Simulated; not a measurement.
# Molecular dynamics of H7NSi

Input file:

```yaml
crystal:
  periodic: [false, false, false]
  atoms:
    - { symbol: Si, position_ang: [-0.0093, -0.0496, 0.9548] }
    - { symbol: H, position_ang: [1.5386, 0.0577, -0.1037] }
    - { symbol: H, position_ang: [0.4785, -1.3432, 1.4037] }
    - { symbol: H, position_ang: [-1.4585, -0.1165, 1.2709] }
    - { symbol: H, position_ang: [0.3908, 1.22, 1.5396] }
    - { symbol: H, position_ang: [1.0005, 0.0764, -0.9265] }
    - { symbol: "N", position_ang: [-0.3293, 0.0457, -1.1393] }
    - { symbol: H, position_ang: [-0.8228, 0.8694, -1.4563] }
    - { symbol: H, position_ang: [-0.7885, -0.7599, -1.5431] }
magnetization:
  spin_polarized: true
basis:
  gaussian: { orbitals: def2-SVP }
hamiltonian:
  xc: hf
md:
  timestep: 0.5
  n_steps: 150
  ensemble: nve
  temperature: 1000.0
  initial_velocities: maxwell_boltzmann
  seed: 491172
```

Run as:

```bash
$ dft run input.yaml --threads 1 --pin off --max-ram 2048MiB --backend cpu --events-out ev --progress --plain --runs-dir out
```

It starts from a rough guess of a transition structure, not a stationary point.

Output, in part (one step line in 2, the closing report, with atoms numbered from 0):

```
md step     0: t =     0.00 fs  T =  1000.0 K  F+E_penalty+E_count = -9447.51897513 eV  E_kin = 0.904820 eV  conserved = -9446.61415514 eV  (31 SCF iters)
md step     2: t =     1.00 fs  T =   713.9 K  F+E_penalty+E_count = -9447.25590798 eV  E_kin = 0.645942 eV  conserved = -9446.60996609 eV  (26 SCF iters)
md step     4: t =     2.00 fs  T =   371.7 K  F+E_penalty+E_count = -9446.94144643 eV  E_kin = 0.336351 eV  conserved = -9446.60509541 eV  (25 SCF iters)
md step     6: t =     3.00 fs  T =   291.8 K  F+E_penalty+E_count = -9446.86732378 eV  E_kin = 0.263981 eV  conserved = -9446.60334238 eV  (25 SCF iters)
md step     8: t =     4.00 fs  T =   589.1 K  F+E_penalty+E_count = -9447.13904024 eV  E_kin = 0.532995 eV  conserved = -9446.60604530 eV  (24 SCF iters)
md step    10: t =     5.00 fs  T =  1091.8 K  F+E_penalty+E_count = -9447.59914850 eV  E_kin = 0.987875 eV  conserved = -9446.61127307 eV  (24 SCF iters)
md step    12: t =     6.00 fs  T =  1481.0 K  F+E_penalty+E_count = -9447.95605286 eV  E_kin = 1.340077 eV  conserved = -9446.61597616 eV  (29 SCF iters)
md step    14: t =     7.00 fs  T =  1519.4 K  F+E_penalty+E_count = -9447.99212469 eV  E_kin = 1.374787 eV  conserved = -9446.61733791 eV  (24 SCF iters)
md step    16: t =     8.00 fs  T =  1332.2 K  F+E_penalty+E_count = -9447.80977068 eV  E_kin = 1.205409 eV  conserved = -9446.60436191 eV  (23 SCF iters)
md step    18: t =     9.00 fs  T =  1591.0 K  F+E_penalty+E_count = -9448.05256087 eV  E_kin = 1.439554 eV  conserved = -9446.61300697 eV  (24 SCF iters)
md step    20: t =    10.00 fs  T =  1868.0 K  F+E_penalty+E_count = -9448.31185058 eV  E_kin = 1.690175 eV  conserved = -9446.62167586 eV  (25 SCF iters)
md step    22: t =    11.00 fs  T =  1589.4 K  F+E_penalty+E_count = -9448.04956246 eV  E_kin = 1.438115 eV  conserved = -9446.61144778 eV  (24 SCF iters)
md step    24: t =    12.00 fs  T =  1224.4 K  F+E_penalty+E_count = -9447.71334163 eV  E_kin = 1.107835 eV  conserved = -9446.60550649 eV  (31 SCF iters)
md step    26: t =    13.00 fs  T =  1162.5 K  F+E_penalty+E_count = -9447.65744162 eV  E_kin = 1.051855 eV  conserved = -9446.60558619 eV  (24 SCF iters)
md step    28: t =    14.00 fs  T =  1412.5 K  F+E_penalty+E_count = -9447.88729928 eV  E_kin = 1.278057 eV  conserved = -9446.60924270 eV  (24 SCF iters)
md step    30: t =    15.00 fs  T =  1750.3 K  F+E_penalty+E_count = -9448.19667055 eV  E_kin = 1.583720 eV  conserved = -9446.61295086 eV  (23 SCF iters)
md step    32: t =    16.00 fs  T =  1952.1 K  F+E_penalty+E_count = -9448.38222920 eV  E_kin = 1.766300 eV  conserved = -9446.61592919 eV  (23 SCF iters)
md step    34: t =    17.00 fs  T =  1868.8 K  F+E_penalty+E_count = -9448.30661923 eV  E_kin = 1.690883 eV  conserved = -9446.61573639 eV  (23 SCF iters)
md step    36: t =    18.00 fs  T =  1754.2 K  F+E_penalty+E_count = -9448.18898533 eV  E_kin = 1.587272 eV  conserved = -9446.60171372 eV  (32 SCF iters)
md step    38: t =    19.00 fs  T =  2179.0 K  F+E_penalty+E_count = -9448.59082348 eV  E_kin = 1.971613 eV  conserved = -9446.61921014 eV  (22 SCF iters)
md step    40: t =    20.00 fs  T =  2334.8 K  F+E_penalty+E_count = -9448.73230124 eV  E_kin = 2.112601 eV  conserved = -9446.61970033 eV  (23 SCF iters)
md step    42: t =    21.00 fs  T =  1973.9 K  F+E_penalty+E_count = -9448.39693003 eV  E_kin = 1.785997 eV  conserved = -9446.61093262 eV  (24 SCF iters)
md step    44: t =    22.00 fs  T =  1563.6 K  F+E_penalty+E_count = -9448.02208378 eV  E_kin = 1.414793 eV  conserved = -9446.60729087 eV  (23 SCF iters)
md step    46: t =    23.00 fs  T =  1361.7 K  F+E_penalty+E_count = -9447.83959583 eV  E_kin = 1.232127 eV  conserved = -9446.60746912 eV  (25 SCF iters)
md step    48: t =    24.00 fs  T =  1375.6 K  F+E_penalty+E_count = -9447.85333709 eV  E_kin = 1.244631 eV  conserved = -9446.60870584 eV  (23 SCF iters)
md step    50: t =    25.00 fs  T =  1525.8 K  F+E_penalty+E_count = -9447.99169747 eV  E_kin = 1.380619 eV  conserved = -9446.61107821 eV  (30 SCF iters)
md step    52: t =    26.00 fs  T =  1630.3 K  F+E_penalty+E_count = -9448.09355666 eV  E_kin = 1.475126 eV  conserved = -9446.61843104 eV  (24 SCF iters)
md step    54: t =    27.00 fs  T =  1453.6 K  F+E_penalty+E_count = -9447.92146980 eV  E_kin = 1.315257 eV  conserved = -9446.60621309 eV  (32 SCF iters)
md step    56: t =    28.00 fs  T =  1680.7 K  F+E_penalty+E_count = -9448.12836421 eV  E_kin = 1.520693 eV  conserved = -9446.60767157 eV  (33 SCF iters)
md step    58: t =    29.00 fs  T =  2196.6 K  F+E_penalty+E_count = -9448.61094661 eV  E_kin = 1.987507 eV  conserved = -9446.62343983 eV  (32 SCF iters)
md step    60: t =    30.00 fs  T =  2114.6 K  F+E_penalty+E_count = -9448.52791947 eV  E_kin = 1.913374 eV  conserved = -9446.61454518 eV  (24 SCF iters)
md step    62: t =    31.00 fs  T =  1765.4 K  F+E_penalty+E_count = -9448.20481559 eV  E_kin = 1.597406 eV  conserved = -9446.60740922 eV  (26 SCF iters)
md step    64: t =    32.00 fs  T =  1608.7 K  F+E_penalty+E_count = -9448.06132119 eV  E_kin = 1.455594 eV  conserved = -9446.60572741 eV  (25 SCF iters)
md step    66: t =    33.00 fs  T =  1779.4 K  F+E_penalty+E_count = -9448.21711590 eV  E_kin = 1.609995 eV  conserved = -9446.60712128 eV  (24 SCF iters)
md step    68: t =    34.00 fs  T =  2191.5 K  F+E_penalty+E_count = -9448.59380735 eV  E_kin = 1.982880 eV  conserved = -9446.61092732 eV  (23 SCF iters)
md step    70: t =    35.00 fs  T =  2560.5 K  F+E_penalty+E_count = -9448.93789567 eV  E_kin = 2.316786 eV  conserved = -9446.62110930 eV  (23 SCF iters)
md step    72: t =    36.00 fs  T =  2375.5 K  F+E_penalty+E_count = -9448.76714733 eV  E_kin = 2.149391 eV  conserved = -9446.61775624 eV  (23 SCF iters)
md step    74: t =    37.00 fs  T =  2099.0 K  F+E_penalty+E_count = -9448.49687130 eV  E_kin = 1.899193 eV  conserved = -9446.59767794 eV  (30 SCF iters)
md step    76: t =    38.00 fs  T =  2571.3 K  F+E_penalty+E_count = -9448.94759904 eV  E_kin = 2.326544 eV  conserved = -9446.62105475 eV  (24 SCF iters)
md step    78: t =    39.00 fs  T =  2736.6 K  F+E_penalty+E_count = -9449.09373435 eV  E_kin = 2.476115 eV  conserved = -9446.61761901 eV  (24 SCF iters)
md step    80: t =    40.00 fs  T =  2480.1 K  F+E_penalty+E_count = -9448.85268223 eV  E_kin = 2.244044 eV  conserved = -9446.60863804 eV  (23 SCF iters)
md step    82: t =    41.00 fs  T =  2307.2 K  F+E_penalty+E_count = -9448.69336058 eV  E_kin = 2.087626 eV  conserved = -9446.60573425 eV  (25 SCF iters)
md step    84: t =    42.00 fs  T =  2435.2 K  F+E_penalty+E_count = -9448.80967680 eV  E_kin = 2.203375 eV  conserved = -9446.60630162 eV  (25 SCF iters)
md step    86: t =    43.00 fs  T =  2830.1 K  F+E_penalty+E_count = -9449.17056228 eV  E_kin = 2.560716 eV  conserved = -9446.60984667 eV  (23 SCF iters)
md step    88: t =    44.00 fs  T =  3229.6 K  F+E_penalty+E_count = -9449.54156388 eV  E_kin = 2.922213 eV  conserved = -9446.61935121 eV  (32 SCF iters)
md step    90: t =    45.00 fs  T =  3087.5 K  F+E_penalty+E_count = -9449.41772869 eV  E_kin = 2.793598 eV  conserved = -9446.62413041 eV  (30 SCF iters)
md step    92: t =    46.00 fs  T =  2477.2 K  F+E_penalty+E_count = -9448.83845119 eV  E_kin = 2.241465 eV  conserved = -9446.59698627 eV  (31 SCF iters)
md step    94: t =    47.00 fs  T =  2738.6 K  F+E_penalty+E_count = -9449.08997669 eV  E_kin = 2.477955 eV  conserved = -9446.61202209 eV  (32 SCF iters)
md step    96: t =    48.00 fs  T =  3268.8 K  F+E_penalty+E_count = -9449.57897816 eV  E_kin = 2.957658 eV  conserved = -9446.62132015 eV  (31 SCF iters)
md step    98: t =    49.00 fs  T =  3277.0 K  F+E_penalty+E_count = -9449.57824889 eV  E_kin = 2.965083 eV  conserved = -9446.61316566 eV  (23 SCF iters)
md step   100: t =    50.00 fs  T =  3089.7 K  F+E_penalty+E_count = -9449.40440178 eV  E_kin = 2.795591 eV  conserved = -9446.60881076 eV  (24 SCF iters)
md step   102: t =    51.00 fs  T =  2998.4 K  F+E_penalty+E_count = -9449.32012806 eV  E_kin = 2.713005 eV  conserved = -9446.60712297 eV  (24 SCF iters)
md step   104: t =    52.00 fs  T =  3118.0 K  F+E_penalty+E_count = -9449.42863493 eV  E_kin = 2.821223 eV  conserved = -9446.60741148 eV  (23 SCF iters)
md step   106: t =    53.00 fs  T =  3401.0 K  F+E_penalty+E_count = -9449.69003659 eV  E_kin = 3.077293 eV  conserved = -9446.61274400 eV  (24 SCF iters)
md step   108: t =    54.00 fs  T =  3491.1 K  F+E_penalty+E_count = -9449.78163528 eV  E_kin = 3.158826 eV  conserved = -9446.62280894 eV  (26 SCF iters)
md step   110: t =    55.00 fs  T =  3006.3 K  F+E_penalty+E_count = -9449.32891087 eV  E_kin = 2.720166 eV  conserved = -9446.60874499 eV  (26 SCF iters)
md step   112: t =    56.00 fs  T =  2936.9 K  F+E_penalty+E_count = -9449.25662521 eV  E_kin = 2.657390 eV  conserved = -9446.59923529 eV  (26 SCF iters)
md step   114: t =    57.00 fs  T =  3651.2 K  F+E_penalty+E_count = -9449.92920210 eV  E_kin = 3.303681 eV  conserved = -9446.62552099 eV  (26 SCF iters)
md step   116: t =    58.00 fs  T =  3764.0 K  F+E_penalty+E_count = -9450.02412918 eV  E_kin = 3.405723 eV  conserved = -9446.61840646 eV  (23 SCF iters)
md step   118: t =    59.00 fs  T =  3363.4 K  F+E_penalty+E_count = -9449.65272482 eV  E_kin = 3.043255 eV  conserved = -9446.60947005 eV  (23 SCF iters)
md step   120: t =    60.00 fs  T =  3009.0 K  F+E_penalty+E_count = -9449.32771701 eV  E_kin = 2.722582 eV  conserved = -9446.60513528 eV  (24 SCF iters)
md step   122: t =    61.00 fs  T =  3010.8 K  F+E_penalty+E_count = -9449.32920884 eV  E_kin = 2.724219 eV  conserved = -9446.60498969 eV  (24 SCF iters)
md step   124: t =    62.00 fs  T =  3362.3 K  F+E_penalty+E_count = -9449.65414284 eV  E_kin = 3.042278 eV  conserved = -9446.61186440 eV  (22 SCF iters)
md step   126: t =    63.00 fs  T =  3601.1 K  F+E_penalty+E_count = -9449.88350703 eV  E_kin = 3.258361 eV  conserved = -9446.62514558 eV  (23 SCF iters)
md step   128: t =    64.00 fs  T =  3153.4 K  F+E_penalty+E_count = -9449.46440753 eV  E_kin = 2.853256 eV  conserved = -9446.61115155 eV  (26 SCF iters)
md step   130: t =    65.00 fs  T =  3010.8 K  F+E_penalty+E_count = -9449.32466752 eV  E_kin = 2.724262 eV  conserved = -9446.60040570 eV  (25 SCF iters)
md step   132: t =    66.00 fs  T =  3595.4 K  F+E_penalty+E_count = -9449.87965977 eV  E_kin = 3.253157 eV  conserved = -9446.62650255 eV  (22 SCF iters)
md step   134: t =    67.00 fs  T =  3545.3 K  F+E_penalty+E_count = -9449.82367518 eV  E_kin = 3.207834 eV  conserved = -9446.61584155 eV  (22 SCF iters)
md step   136: t =    68.00 fs  T =  3134.1 K  F+E_penalty+E_count = -9449.44236705 eV  E_kin = 2.835841 eV  conserved = -9446.60652589 eV  (24 SCF iters)
md step   138: t =    69.00 fs  T =  2942.9 K  F+E_penalty+E_count = -9449.26739859 eV  E_kin = 2.662811 eV  conserved = -9446.60458716 eV  (24 SCF iters)
md step   140: t =    70.00 fs  T =  3132.4 K  F+E_penalty+E_count = -9449.44043401 eV  E_kin = 2.834215 eV  conserved = -9446.60621868 eV  (24 SCF iters)
md step   142: t =    71.00 fs  T =  3584.2 K  F+E_penalty+E_count = -9449.85487371 eV  E_kin = 3.243024 eV  conserved = -9446.61184965 eV  (23 SCF iters)
md step   144: t =    72.00 fs  T =  3908.2 K  F+E_penalty+E_count = -9450.15842570 eV  E_kin = 3.536207 eV  conserved = -9446.62221820 eV  (32 SCF iters)
md step   146: t =    73.00 fs  T =  3597.9 K  F+E_penalty+E_count = -9449.87209343 eV  E_kin = 3.255409 eV  conserved = -9446.61668485 eV  (30 SCF iters)
md step   148: t =    74.00 fs  T =  3210.4 K  F+E_penalty+E_count = -9449.50382794 eV  E_kin = 2.904876 eV  conserved = -9446.59895184 eV  (31 SCF iters)
md step   150: t =    75.00 fs  T =  3532.4 K  F+E_penalty+E_count = -9449.81620859 eV  E_kin = 3.196154 eV  conserved = -9446.62005421 eV  (33 SCF iters)
Total energy: -9449.81620859 eV, -347.2743403503 hartree
Atom 0 at     0.109842    -0.137886     1.850898 Å, force    -0.082300     0.107953    -0.271687 eV/Å
Atom 1 at     1.060445    -0.471768     0.834916 Å, force     0.094361    -0.556397    -1.472006 eV/Å
Atom 2 at     0.536748    -0.978384     2.901585 Å, force    -0.124121    -1.167823     1.408005 eV/Å
Atom 3 at    -1.344528    -0.148318     1.582672 Å, force     0.108017    -0.161814    -0.201653 eV/Å
Atom 4 at     0.597098     1.139167     2.202159 Å, force     0.008205     1.777146     0.539635 eV/Å
Atom 5 at    -0.936335    -0.040744    -3.588691 Å, force    -1.815123    -0.590503    -4.480711 eV/Å
Atom 6 at    -0.432974     0.258509    -2.854325 Å, force     1.733918     0.638909     1.189647 eV/Å
Atom 7 at    -1.182911     0.664834    -2.364381 Å, force    -0.493314     0.507015     1.642686 eV/Å
Atom 8 at    -0.270833    -0.658218    -2.519136 Å, force     0.570357    -0.554485     1.646083 eV/Å
Dipole moment:    -0.449212    -0.271554     0.006782 e Å
```

The run went to its last step. The conserved energy stayed within 2.2 meV per atom of its start (net change -0.66 meV per atom), so the integration is sound. The system heated up, since it started high on the potential surface and ran downhill. A run of 0.075 ps of so small a system gives no equilibrium averages. The orbitals stay closed-shell, which can raise the energy where a bond breaks towards radicals; this wasn't checked here.

The step under study would form Si1–N7, H2–H6 and break Si1–H2, H6–N7. These pairs go: Si1–N7 2.12 → 4.75 Å, H2–H6 0.98 → 4.87 Å, Si1–H2 1.88 → 1.43 Å, H6–N7 1.35 → 0.94 Å. In the last frame they stand as before the step (other bonds may differ from the relaxed reactants and products). It ends as H3N + H4Si. Pairs count as bonded within 1.25 times the sum of covalent radii (0.12 Å more for H–H).

Last frame:

```xyz
9
Properties=species:S:1:pos:R:3
Si 0.110 -0.138 1.851
H 1.060 -0.472 0.835
H 0.537 -0.978 2.902
H -1.345 -0.148 1.583
H 0.597 1.139 2.202
H -0.936 -0.041 -3.589
N -0.433 0.259 -2.854
H -1.183 0.665 -2.364
H -0.271 -0.658 -2.519
```

Time of the run: 100 s on 1 thread of Arm Neoverse V1, with other jobs on the host, peak memory 0.12 GiB.
